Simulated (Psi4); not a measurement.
# TPSS/cc-pVTZ (sweep point 6) run of P2H4 (diphosphine)

Aim: the vertical ionisation energy of P2H4 (diphosphine) at TPSS/cc-pVTZ (sweep point 6), from 2 runs. 

The calculation is run with Psi4 1.11.

4 further runs of the same task are left out: 4 set aside as unsound or not needed.

## 1. Starting point

The species is P2H4 (6 atoms), meant as a singlet with charge 0. SMILES: `PP`. Geometry: relaxed at PBE0-D4/def2-TZVP. This is one conformer, not always the lowest.

Bond lengths: P1–P2 2.227 Å, P1–H3 1.422 Å, P1–H4 1.422 Å, P2–H5 1.422 Å, P2–H6 1.422 Å. Angles: P1–P2–H5 93.6°, P1–P2–H6 93.6°, P2–P1–H3 93.6°, P2–P1–H4 93.6°, H5–P2–H6 92.0°, H3–P1–H4 92.0°.

## 2. A single-point energy at TPSS/cc-pVTZ (sweep point 6)

run.py

```python
import psi4

psi4.set_memory('1600 MB')
psi4.set_num_threads(1)
psi4.core.set_output_file('h4p2.out', False)

geom = psi4.geometry("""
P      0.365100    -1.048800    -0.082300
P     -0.365200     1.049100     0.078100
H     -0.497000    -1.521600     0.945000
H     -0.572100    -1.392900    -1.094900
H      0.502800     1.524600    -0.942900
H      0.566400     1.389600     1.097000
symmetry c1
""")

psi4.set_options({
    'reference': 'rks',
    'puream': True,
    'scf_type': 'pk',
    'dft_radial_points': 99,
    'dft_spherical_points': 590,
    'd_convergence': 1e-08,
    'e_convergence': 1e-08,
})

energy_value = psi4.energy('tpss/cc-pVTZ')
print(f'tpss/cc-pVTZ energy: {energy_value:.10f} Eh')
```

The run is started by

```console
$ python run.py
```

h4p2.out, cut to the lines that bear on the results:

```text
[...]
  Running in c1 symmetry.
[...]
  Nuclear repulsion =   88.619053933149516
[...]
  Multiplicity = 1
[...]
  Nalpha       = 17
  Nbeta        = 17
[...]
    Number of basis functions: 124
[...]
   @RKS iter   1:  -685.09048856103914   -2.14064e-01   3.55818e-03 ADIIS/DIIS
[...]
   @RKS iter  10:  -685.18134825619450   -2.54659e-11   1.10252e-09 DIIS
[...]
    Orbital Energies [Eh]
    ---------------------
    Doubly Occupied:
       1A    -76.622782     2A    -76.622776     3A     -6.377437
       4A     -6.377393     5A     -4.556293     6A     -4.556075
       7A     -4.556050     8A     -4.556046     9A     -4.551629
      10A     -4.551590    11A     -0.635597    12A     -0.542901
      13A     -0.380645    14A     -0.336397    15A     -0.314452
      16A     -0.297771    17A     -0.218327
[...]
  @RKS Final Energy:  -685.18134825619450
   => Energetics <=
    Nuclear Repulsion Energy =             88.6190539331495160
    One-Electron Energy =               -1122.8128357502150720
    Two-Electron Energy =                 396.9978246788238039
    DFT Exchange-Correlation Energy =     -47.9853911179525880
    Empirical Dispersion Energy =           0.0000000000000000
    VV10 Nonlocal Energy =                  0.0000000000000000
    Total Energy =                       -685.1813482561944966
[...]
 Multipole Moments:
 ------------------------------------------------------------------------------------
     Multipole            Electronic (a.u.)      Nuclear  (a.u.)        Total (a.u.)
 ------------------------------------------------------------------------------------
 L = 1.  Multiply by 2.5417464519 to convert [e a0] to [Debye]
 Dipole X            :         -0.0001978            0.0002725            0.0000747
 Dipole Y            :          0.0007617           -0.0008175           -0.0000558
 Dipole Z            :         -0.0101471            0.0114446            0.0012974
 Magnitude           :                                                    0.0013008
[...]
```

On the terminal:

```text
tpss/cc-pVTZ energy: -685.1813482562 Eh
```

It took 64 s on 1 thread of Intel Xeon Platinum 8488C (Sapphire Rapids), shared host; peak memory 0.98 GiB.

## 3. The doublet cation

run.py

```python
import psi4

psi4.set_memory('1600 MB')
psi4.set_num_threads(1)
psi4.core.set_output_file('run.log', False)

mol = psi4.geometry("""
1 2
P      0.365100    -1.048800    -0.082300
P     -0.365200     1.049100     0.078100
H     -0.497000    -1.521600     0.945000
H     -0.572100    -1.392900    -1.094900
H      0.502800     1.524600    -0.942900
H      0.566400     1.389600     1.097000
symmetry c1
""")

psi4.set_options({
    'basis': 'cc-pVTZ',
    'reference': 'uks',
    'puream': True,
    'scf_type': 'pk',
    'dft_radial_points': 99,
    'dft_spherical_points': 590,
    'd_convergence': 1e-08,
    'e_convergence': 1e-08,
    'maxiter': 150,
})

E, wfn = psi4.energy('TPSS', return_wfn=True)
print(f'total energy {E:.8f} hartree = {E * 27.211386:.5f} eV')
```

The run is started by

```console
$ python run.py
```

run.log, cut to the lines that bear on the results:

```text
[...]
  Running in c1 symmetry.
[...]
  Nuclear repulsion =   88.619053933149516
[...]
  Multiplicity = 2
[...]
  Nalpha       = 17
  Nbeta        = 16
[...]
    Number of basis functions: 124
[...]
   @UKS iter   1:  -684.81414593625504    6.22788e-02   2.61640e-03 ADIIS/DIIS
[...]
   @UKS iter  12:  -684.85279945915340   -1.59162e-12   5.92957e-09 DIIS
[...]
   @S^2 Observed:                7.603114923E-01
[...]
    Orbital Energies [Eh]
    ---------------------
    Alpha Occupied:
       1A    -76.897348     2A    -76.897345     3A     -6.649010
       4A     -6.648967     5A     -4.830718     6A     -4.830464
       7A     -4.825637     8A     -4.825612     9A     -4.824674
      10A     -4.824646    11A     -0.886462    12A     -0.793074
      13A     -0.615419    14A     -0.570277    15A     -0.558223
      16A     -0.556097    17A     -0.491675
    Alpha Virtual:
      18A     -0.274910    19A     -0.234450    20A     -0.225927
      21A     -0.210860    22A     -0.153384    23A     -0.066110
      24A     -0.062808    25A     -0.054771    26A     -0.046896
[...]
  @UKS Final Energy:  -684.85279945915340
   => Energetics <=
    Nuclear Repulsion Energy =             88.6190539331495160
    One-Electron Energy =               -1114.0013713889793507
    Two-Electron Energy =                 388.2217113260729775
    DFT Exchange-Correlation Energy =     -47.6921933293964244
    Empirical Dispersion Energy =           0.0000000000000000
    VV10 Nonlocal Energy =                  0.0000000000000000
    Total Energy =                       -684.8527994591534025
[...]
 Multipole Moments:
 ------------------------------------------------------------------------------------
     Multipole            Electronic (a.u.)      Nuclear  (a.u.)        Total (a.u.)
 ------------------------------------------------------------------------------------
 L = 1.  Multiply by 2.5417464519 to convert [e a0] to [Debye]
 Dipole X            :         -0.0002487            0.0002725            0.0000238
 Dipole Y            :          0.0007738           -0.0008175           -0.0000436
 Dipole Z            :         -0.0102739            0.0114446            0.0011706
 Magnitude           :                                                    0.0011717
[...]
```

Standard output:

```text
total energy -684.85279946 hartree = -18635.79388 eV
```

It took 2 min on 1 thread of Intel Xeon Platinum 8488C (Sapphire Rapids), shared host; peak memory 0.98 GiB.

## 4. Outcome

At TPSS/cc-pVTZ (sweep point 6):

| quantity | value |
| --- | --- |
| singlet P2H4: total energy | -685.18135 Eh |
| singlet P2H4: dipole moment | 0.00 D |
| singlet P2H4: HOMO energy | -5.94 eV |
| singlet P2H4: LUMO energy | -0.84 eV |
| singlet P2H4: HOMO–LUMO gap | 5.10 eV |
| doublet cation: total energy | -684.85280 Eh |
| doublet cation: HOMO energy (highest over α and β) | -13.38 eV |
| doublet cation: LUMO energy (lowest over α and β) | -11.89 eV |
| doublet cation: ⟨S²⟩ | 0.760 |
| vertical ionisation energy (to the doublet cation) | 8.940 eV |

The vertical ionisation energy comes to 8.94 eV (206 kcal/mol). −ε(HOMO) before ionisation, 5.94 eV, is 3.00 eV below this ionisation energy.
